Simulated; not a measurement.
# NO3 (charge -1): harmonic frequencies at the relaxed geometry

At which frequencies does NO3 (charge -1) vibrate? The task is harmonic frequencies at the relaxed geometry, for NO3 (charge -1). SMILES: [O-][N+](=O)[O-].

All numbers are computed with an electronic-structure code through its Python package. Level of theory: B3LYP/def2-SVP.

## 1. The structure

Bond lengths: O1–N2 1.242 Å, N2–O3 1.242 Å, N2–O4 1.242 Å. Angles: O1–N2–O3 120.0°, O1–N2–O4 120.0°, O3–N2–O4 120.0°.

No structure file is read: the coordinates are typed or built in the script.

## 2. The code

File no3_freq.py:

```python
"""Vibrations and zero-point energy of NO3(-)."""

import itertools

import dft as az
from ase.data import atomic_numbers, covalent_radii
import numpy as np

system = (
    az.Crystal.molecule()
    .atom("O", (1.1024, -0.5698, -0.0563))
    .atom("N", (0.0, 0.0, 0.0))
    .atom("O", (-0.0584, 1.2408, 0.0026))
    .atom("O", (-1.044, -0.671, 0.0537))
)

calc = (
    system.calculation()
    .basis(gaussian="def2-SVP")  # atom-centred Gaussian functions
    .functional("B3LYP")
    .charge(-1)  # electrons removed from the neutral system
)
symbols = [site.symbol for site in system.cartesian_sites]
start = np.array([site.position_ang for site in system.cartesian_sites], dtype=float)
report = calc.relax(force_tolerance=0.003, max_steps=100).run(threads=1).report
end = np.array(report["positions_ang"])

# pairs closer than 1.2 times the sum of covalent radii, before or after
radius = [covalent_radii[atomic_numbers[s]] for s in symbols]
span = lambda where, i, j: np.linalg.norm(where[i] - where[j])
bonded = [(i, j) for i, j in itertools.combinations(range(len(symbols)), 2) if min(span(start, i, j), span(end, i, j)) < 1.2 * (radius[i] + radius[j])]
print("pair        before    after (A)")
for i, j in bonded:
    print(f"{symbols[i]}{i}-{symbols[j]}{j}".ljust(10), f"{span(start, i, j):8.4f} {span(end, i, j):8.4f}")
for first, second in list(itertools.combinations(bonded, 2)):
    shared = set(first) & set(second)
    if shared and symbols[(j := shared.pop())] != "H":
        i, k = sorted((set(first) | set(second)) - {j})
        u, v = end[i] - end[j], end[k] - end[j]
        angle = np.degrees(np.arccos(np.clip(u @ v / np.linalg.norm(u) / np.linalg.norm(v), -1, 1)))
        print(f"final angle {symbols[i]}{i}-{symbols[j]}{j}-{symbols[k]}{k}: {angle:.2f} deg")

# same settings at the minimum
minimum = az.Crystal.molecule()
for symbol, place in zip(symbols, end):
    minimum = minimum.atom(symbol, place.tolist())
vibrating = (
    minimum.calculation()
    .basis(gaussian="def2-SVP")  # the orbital basis, by name
    .functional("B3LYP")
    .charge(-1)  # electrons removed from the neutral system
    .phonons(temperatures=(200, 600, 100))
)
vib = vibrating.run(threads=1).report["vibrations"]
sums = vib["harmonic_sums"]
modes = [m["omega_inv_cm"] for m in sums["modes_at_gamma"] if m["rigid_motion"] == "no"]
print("frequencies (1/cm):", " ".join(f"{w:.0f}" for w in modes))
print("imaginary modes:", sum(w < 0 for w in modes), " zero-point energy:", round(sums["zero_point_energy_ev"], 4), "eV")
print("T (K)   F_vib (eV)   S_vib (meV/K)   C_vib (meV/K)")
for row in zip(sums["temperatures_k"], sums["vibrational_free_energy_ev"], vib["entropy_ev_per_k"], vib["heat_capacity_ev_per_k"]):
    print(f"{row[0]:6.1f} {row[1]:11.4f} {1000 * row[2]:13.4f} {1000 * row[3]:15.4f}")
```

## 3. The input behind the calls

The engine receives this input (first run):

```yaml
crystal:
  periodic: [false, false, false]
  atoms:
    - { symbol: O, position_ang: [1.1024, -0.5698, -0.0563] }
    - { symbol: "N", position_ang: [0.0, 0.0, 0.0] }
    - { symbol: O, position_ang: [-0.0584, 1.2408, 0.0026] }
    - { symbol: O, position_ang: [-1.044, -0.671, 0.0537] }
basis:
  gaussian:
    orbitals: def2-SVP
hamiltonian:
  xc: b3lyp
total_charge: -1.0
relax:
  f_tol: 0.003
  max_steps: 100
```

## 4. Launch

Started as:

```console
$ python no3_freq.py
```

Output:

```text
pair        before    after (A)
O0-N1        1.2422   1.2548
N1-O2        1.2422   1.2548
N1-O3        1.2422   1.2548
final angle O0-N1-O2: 120.00 deg
final angle O0-N1-O3: 120.00 deg
final angle O2-N1-O3: 120.00 deg
frequencies (1/cm): 733 733 859 1104 1499 1499
imaginary modes: 0  zero-point energy: 0.3984 eV
T (K)   F_vib (eV)   S_vib (meV/K)   C_vib (meV/K)
 200.0      0.3982        0.0072          0.0341
 300.0      0.3962        0.0349          0.1109
 400.0      0.3907        0.0779          0.1903
 500.0      0.3804        0.1278          0.2572
 600.0      0.3651        0.1795          0.3096
```

It took 12 s on 1 thread of Arm Neoverse V2, shared host; peak memory 0.18 GiB.

## 5. Inputs of later runs

The engine's inputs for the other runs:

Run 2, against run 1:

```diff
@@ -4,4 +4,4 @@
-    - { symbol: O, position_ang: [1.1024, -0.5698, -0.0563] }
-    - { symbol: "N", position_ang: [0.0, 0.0, 0.0] }
-    - { symbol: O, position_ang: [-0.0584, 1.2408, 0.0026] }
-    - { symbol: O, position_ang: [-1.044, -0.671, 0.0537] }
+    - { symbol: O, position_ang: [1.113595272645705, -0.5756019545662754, -0.05687174207605317] }
+    - { symbol: "N", position_ang: [-2.525961874401893e-07, 2.207283381364577e-07, 1.2838995678579207e-08] }
+    - { symbol: O, position_ang: [-0.058981077259830886, 1.2534572382725413, 0.002625771517483277] }
+    - { symbol: O, position_ang: [-1.0546139427896866, -0.6778555044346043, 0.0542459577195742] }
@@ -14,3 +14,5 @@
-relax:
-  f_tol: 0.003
-  max_steps: 100
+phonons:
+  temperatures:
+    t_min: 200.0
+    t_max: 600.0
+    t_step: 100.0
```

## 6. Run by run

One row for each of the 2 runs:

| run | kind of run | energy from run 2 (eV) | SCF cycles in all | CPU time (s) |
| --- | --- | --- | --- | --- |
| 1 | relaxation | 0.0000 | 48 | 5 |
| 2 | phonons | 0.0000 | 66 | 6.8 |

## 7. How the relaxation of run 1 went

The steps of the relaxation:

```
step  energy from step 1 (eV)  largest force component (eV/Å)
   1                   0.0000                          0.9526
   2                  -0.0163                          0.2715
   3                  -0.0178                          0.0089
   4                  -0.0178                          0.0001
```

Step 1 is the start.

Before: Bond lengths: O1–N2 1.242 Å, N2–O3 1.242 Å, N2–O4 1.242 Å. Angles: O1–N2–O3 120.0°, O1–N2–O4 120.0°, O3–N2–O4 120.0°.

After: Bond lengths: O1–N2 1.255 Å, N2–O3 1.255 Å, N2–O4 1.255 Å. Angles: O1–N2–O3 120.0°, O1–N2–O4 120.0°, O3–N2–O4 120.0°.

## 8. Vibrations

Frequencies (cm⁻¹; negative: imaginary): 733, 733, 859, 1104, 1499, 1499.

## 9. What came out

| quantity | value |
| --- | --- |
| runs compared | 2 |
| moves of the relaxation of run 1 | 3 |
| energy gained in run 1 | 0.018 eV |
| last largest force component of run 1 | 0.0001 eV/Å |
| highest frequency | 1499 cm⁻¹ |
| imaginary modes | 0 |
| zero-point energy | 0.398 eV |

Run 1: The relaxation took 3 moves; the largest shift is 0.013 Å. All frequencies are real, so the geometry is a minimum. The values are harmonic; measured fundamentals also hold anharmonic shifts, mostly downward for stretches. The frequencies are harmonic and unscaled, in a modest basis. b3lyp holds the VWN-RPA fit, as in Gaussian; the form of ORCA and Turbomole is b3lyp5. Anions want diffuse functions, which this basis lacks.
